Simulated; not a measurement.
A calculation on InSe (R3m, No. 160) returned lattice constant a 4.019 Å, lattice parameter c 25.265 Å, cohesive energy 3.33 eV/atom.

Q: Which level of theory produced these numbers?
(A) LDA
(B) r²SCAN
(C) PBE
(D) r²SCAN+rVV10

A: D, r²SCAN+rVV10

The others give: r²SCAN 4.044 Å, 26.079 Å, 3.14 eV/atom; LDA 3.973 Å, 24.397 Å, 3.78 eV/atom; PBE 4.087 Å, 27.839 Å, 2.99 eV/atom.

Unless a cell is named, each level is at its own relaxed cell (LDA 27.79, PBE 33.57, r²SCAN 30.77, r²SCAN+rVV10 29.46 Å³/atom).

Caveats: LDA has no dispersion term either, though it tends to give short spacings of layers, chains or molecules (LDA); for a layered or molecular solid the relaxed cell lies over 5 % above the published volume, where the minimum can be shallow (r²SCAN, PBE); the cell comes from a level without a dispersion term, which matters for the spacing of layers, chains or molecules (r²SCAN, PBE). The program's density-functional and Hartree–Fock values are scalar-relativistic unless marked +SOC, with PAW data made under PBE.
